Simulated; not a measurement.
**Nudged elastic band run: BFH4O**

input.yaml

```yaml
crystal:
  periodic: [false, false, false]
  atoms:
    - { symbol: B, position_ang: [-0.903947, 0.427691, -0.197657] }
    - { symbol: O, position_ang: [0.377774, 0.441829, 0.245113] }
    - { symbol: H, position_ang: [-1.31974, -0.620537, -0.618514] }
    - { symbol: H, position_ang: [-1.562854, 1.441221, -0.154185] }
    - { symbol: H, position_ang: [1.228166, -1.051006, 0.143769] }
    - { symbol: F, position_ang: [1.497572, -1.933209, 0.005182] }
    - { symbol: H, position_ang: [0.683029, 1.294012, 0.576292] }
magnetization:
  spin_polarized: true
basis:
  gaussian: { orbitals: def2-SVP }
hamiltonian:
  xc: pbe0
neb:
  order_check: false
  images: 7
  f_tol: 0.05
  max_iterations: 60
  final_atoms:
    - { symbol: B, position_ang: [-0.68827371, -0.25196811, -0.03085027] }
    - { symbol: O, position_ang: [0.77775275, 0.61017342, -0.22220515] }
    - { symbol: H, position_ang: [-0.88033649, -0.62039233, -1.17691242] }
    - { symbol: H, position_ang: [-1.39768549, 0.62183115, 0.43790441] }
    - { symbol: H, position_ang: [1.44865876, -0.02441871, -0.51409359] }
    - { symbol: F, position_ang: [-0.3158612, -1.24099494, 0.84906133] }
    - { symbol: H, position_ang: [1.05574538, 0.90577052, 0.65709569] }
  initial_path:
    images:
      - { positions_ang: [[-0.903947, 0.427691, -0.197657], [0.377774, 0.441829, 0.245113], [-1.31974, -0.620537, -0.618514], [-1.562854, 1.441221, -0.154185], [1.228166, -1.051006, 0.143769], [1.497572, -1.933209, 0.005182], [0.683029, 1.294012, 0.576292]] }
      - { positions_ang: [[-0.84670108, 0.29785713, -0.19575452], [0.50389702, 0.50418189, 0.11337889], [-1.24782867, -0.56533793, -0.77656634], [-1.50764864, 1.16954461, 0.04730302], [1.17160465, -0.91147591, 0.14964949], [1.17751374, -1.79050728, 0.11629794], [0.74916298, 1.29573849, 0.54569152]] }
      - { positions_ang: [[-0.78945516, 0.16802325, -0.19385204], [0.63002003, 0.56653479, -0.01835523], [-1.17591733, -0.51013887, -0.93461867], [-1.45244328, 0.89786821, 0.24879103], [1.11504329, -0.77194581, 0.15552997], [0.85745549, -1.64780556, 0.22741389], [0.81529695, 1.29746498, 0.51509105]] }
      - { positions_ang: [[-0.73220924, 0.03818938, -0.19194956], [0.75614305, 0.62888768, -0.15008934], [-1.104006, -0.4549398, -1.09267101], [-1.39723792, 0.62619182, 0.45027905], [1.05848194, -0.63241572, 0.16141046], [0.53739723, -1.50510383, 0.33852983], [0.88143093, 1.29919148, 0.48449057]] }
      - { positions_ang: [[-0.67496332, -0.0916445, -0.19004707], [0.88226607, 0.69124057, -0.28182345], [-1.03209466, -0.39974074, -1.25072335], [-1.34203256, 0.35451542, 0.65176706], [1.00192059, -0.49288562, 0.16729094], [0.21733898, -1.36240211, 0.44964577], [0.9475649, 1.30091797, 0.4538901]] }
      - { positions_ang: [[-0.67829092, -0.1317254, -0.15024787], [0.85613774, 0.67097379, -0.26691888], [-0.99415512, -0.45490364, -1.23227062], [-1.35594579, 0.42134436, 0.5983014], [1.11360513, -0.37576889, -0.00305519], [0.08403893, -1.33205032, 0.54949966], [0.97461002, 1.20213111, 0.5046915]] }
      - { positions_ang: [[-0.68161851, -0.17180631, -0.11044867], [0.83000941, 0.650707, -0.2520143], [-0.95621558, -0.51006654, -1.21381789], [-1.36985903, 0.48817329, 0.54483574], [1.22528967, -0.25865216, -0.17340132], [-0.04926111, -1.30169853, 0.64935355], [1.00165514, 1.10334425, 0.5554929]] }
      - { positions_ang: [[-0.68494611, -0.21188721, -0.07064947], [0.80388108, 0.63044021, -0.23710973], [-0.91827603, -0.56522944, -1.19536515], [-1.38377226, 0.55500222, 0.49137007], [1.33697422, -0.14153543, -0.34374746], [-0.18256115, -1.27134673, 0.74920744], [1.02870026, 1.00455738, 0.60629429]] }
      - { positions_ang: [[-0.68827371, -0.25196811, -0.03085027], [0.77775275, 0.61017342, -0.22220515], [-0.88033649, -0.62039233, -1.17691242], [-1.39768549, 0.62183115, 0.43790441], [1.44865876, -0.02441871, -0.51409359], [-0.3158612, -1.24099494, 0.84906133], [1.05574538, 0.90577052, 0.65709569]] }
```

Launched with:

```bash
$ dft run input.yaml --threads 2 --pin off --max-ram 3072MiB --backend cpu --events-out ev --progress --plain --runs-dir out
```

Output, in part (warnings, iteration lines, the closing report on the highest movable image, with atoms numbered from 0):

```
NEB end point (image 0): max|allowed force component| = 2.028e-2 eV/Å (the criterion of neb.relax_end_points is 1.000e-2)
NEB end point (image 8): max|allowed force component| = 6.373e-3 eV/Å (the criterion of neb.relax_end_points is 1.000e-2)
NEB iter   1: max|band force component| = 6.193e0 eV/Å  barrier→ = 1.4400 eV  barrier← = 1.8162 eV  Δτ_max = 0.1966 Å  (220 SCF iters)
NEB iter   2: max|band force component| = 2.785e0 eV/Å  barrier→ = 0.7959 eV  barrier← = 1.1721 eV  Δτ_max = 0.1980 Å  (199 SCF iters)
NEB iter   3: max|band force component| = 4.059e0 eV/Å  barrier→ = 1.1961 eV  barrier← = 1.5723 eV  Δτ_max = 0.1006 Å  (214 SCF iters)
NEB iter   4: max|band force component| = 1.538e0 eV/Å  barrier→ = 0.8414 eV  barrier← = 1.2176 eV  Δτ_max = 0.1137 Å  (200 SCF iters)
NEB iter   5: max|band force component| = 1.130e0 eV/Å  barrier→ = 0.5703 eV  barrier← = 0.9465 eV  Δτ_max = 0.1207 Å  (203 SCF iters)
NEB iter   6: max|band force component| = 1.268e0 eV/Å  barrier→ = 0.5008 eV  barrier← = 0.8771 eV  Δτ_max = 0.0599 Å  (203 SCF iters)
NEB iter   7: max|band force component| = 6.446e-1 eV/Å  barrier→ = 0.4684 eV  barrier← = 0.8446 eV  CI = image 5  Δτ_max = 0.0806 Å  (196 SCF iters)
NEB iter   8: max|band force component| = 6.810e-1 eV/Å  barrier→ = 0.4848 eV  barrier← = 0.8610 eV  CI = image 5  Δτ_max = 0.0321 Å  (203 SCF iters)
NEB iter   9: max|band force component| = 2.788e-1 eV/Å  barrier→ = 0.4633 eV  barrier← = 0.8395 eV  CI = image 5  Δτ_max = 0.0316 Å  (194 SCF iters)
NEB iter  10: max|band force component| = 1.679e-1 eV/Å  barrier→ = 0.4625 eV  barrier← = 0.8387 eV  CI = image 5  Δτ_max = 0.0402 Å  (191 SCF iters)
NEB iter  11: max|band force component| = 2.293e-1 eV/Å  barrier→ = 0.4616 eV  barrier← = 0.8378 eV  CI = image 5  Δτ_max = 0.0202 Å  (179 SCF iters)
NEB iter  12: max|band force component| = 4.585e-2 eV/Å  barrier→ = 0.4612 eV  barrier← = 0.8374 eV  CI = image 5  Δτ_max = 0.0000 Å  (340 SCF iters)
Total energy: -5495.66199072 eV, -201.9618530655 hartree
Atom 0 at    -0.568455    -0.027092    -0.191579 Å, force     0.006298     0.005722     0.010824 eV/Å
Atom 1 at     0.776804     0.613935    -0.279621 Å, force     0.016612     0.008409    -0.030855 eV/Å
Atom 2 at    -1.002775    -0.386715    -1.255849 Å, force    -0.000901     0.000899    -0.001557 eV/Å
Atom 3 at    -1.286954     0.415208     0.674329 Å, force     0.000220     0.001516    -0.001989 eV/Å
Atom 4 at     0.964223    -0.574893     0.229162 Å, force    -0.029583    -0.018125     0.004406 eV/Å
Atom 5 at     0.226791    -1.349323     0.445543 Å, force     0.021153     0.005248     0.003709 eV/Å
Atom 6 at     0.890366     1.308881     0.378015 Å, force    -0.013798    -0.003669     0.015463 eV/Å
Dipole moment:     0.331121     0.318728     0.254613 e Å
```

It converged. A vibrational analysis at the climbing image gives one clearly imaginary mode, 803i cm⁻¹: a first-order saddle point. The orbitals stay closed-shell, which can raise the energy where a bond breaks towards radicals; this wasn't checked here.

Final band (atoms are numbered from 1 in the order of the input):

```csv
image,path coordinate (Å),energy (kJ/mol),H5–F6 (Å),B1–F6 (Å),O2–H5 (Å)
0,0.00,0.0,0.93,3.37,1.72
1,0.59,1.2,0.93,3.33,1.73
2,1.18,3.5,0.93,3.10,1.78
3,1.77,5.1,0.93,2.79,1.86
4,2.36,12.7,0.94,2.26,1.80
5,2.95,44.5,1.09,1.67,1.31
6,3.52,-23.4,1.75,1.41,0.99
7,4.09,-35.1,2.27,1.38,0.97
8,4.66,-36.3,2.54,1.38,0.97
```

The run took 2.8 min on 2 threads of Intel(R) Xeon(R) Platinum 8259CL CPU @ 2.50GHz (Skylake/Cascade Lake) (shared host), peak memory 0.16 GiB.
